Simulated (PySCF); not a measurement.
# Dipole moment and polarisability of `C=CS(=O)(=O)Cl`

Species: C₂H₃ClO₂S.
Cartesian coordinates in Å at the GFN2-xTB, normal-mode sample at 300 K level; atoms count from 1:
```xyz
9
C2H3ClO2S angstrom
C     -1.4162    0.1675    0.1943
C     -0.4076   -0.5389   -0.2867
S      1.2069    0.0118    0.1055
O      1.2457    0.8774    1.2429
O      2.0952   -1.1192    0.0080
Cl     1.5562    1.1965   -1.4544
H     -1.3715    1.1262    0.8123
H     -2.3813   -0.3478    0.1288
H     -0.3327   -1.4508   -0.9579
```

Level: CAM-B3LYP/def2-SVPD (PySCF), static field, nuclei fixed, core orbitals frozen in the response. The polarisability tensor in these axes (au):

```
x   73.76 -0.87 -6.38
y   -0.87 61.60 -2.11
z   -6.38 -2.11 61.19
```

Task: Diagonalise the tensor; give its mean and Δα, where Δα² is half the sum of the squared differences of the eigenvalues.

Result: Principal values 57.31, 62.81 and 76.43 au; mean 65.52 au = 9.71 Å³ = 10.80 × 10⁻⁴⁰ C²·m²/J; Δα = 17.05 au (26 % of the mean).

Task: What is the dipole moment, and where does it point?

Result: (-4.34, -0.16, -1.37) D, 4.55 D in size, pointing from the negative to the positive side. Measured along this direction, the outermost atoms are O5 at the negative end and H8 at the positive end.

Task: Give the eigenvalues of the traceless quadrupole moment Θ = ½Σq(3rr − r²1), origin at the centre of nuclear charge.

Result: -6.21, -3.27, 9.48 D·Å. The values depend on the origin, since the dipole doesn't vanish. The electronic extent ⟨r²⟩ about the same centre is 719 bohr², a root-mean-square distance of 1.77 Å for the 64 electrons.

Task: Find the Langevin capture rate constant for O2+ (31.990 u) meeting this molecule (125.954 u), k = 2.342 × 10⁻⁹ cm³/s × √(α in Å³ / reduced mass in u).

Result: The reduced mass is 25.51 u, so k = 1.44 × 10⁻⁹ cm³/s. The formula leaves out the permanent dipole, which adds to the capture rate.

Task: Directions of the eigenvectors, and the extent of the frame along each?

Result: Largest value along (0.92, 0.00, -0.39), where the nuclei span 4.24 Å; middle along (-0.18, 0.88, -0.43), 2.78 Å; least along (0.34, 0.47, 0.81), 3.42 Å. The strongest response lies along the longest span, while the other two are in reverse order.

Task: How large is μ²/3kT at 500 K beside α?

Result: In Gaussian units μ²/3kT = 99.98 Å³ against 9.71 Å³, a ratio of 10.30; the Debye molar polarisation (4π/3)N_A(α + μ²/3kT) is 276.7 cm³/mol, leaving out the vibrational part.

This is a thermally displaced structure (GFN2-xTB, normal-mode sample at 300 K), isolated molecule.

These values come from a run that also computed excited states. The run took 17 s wall on an Arm Neoverse V1 with one thread, no GPU, shared host, and the process peaked at 0.73 GiB of memory.
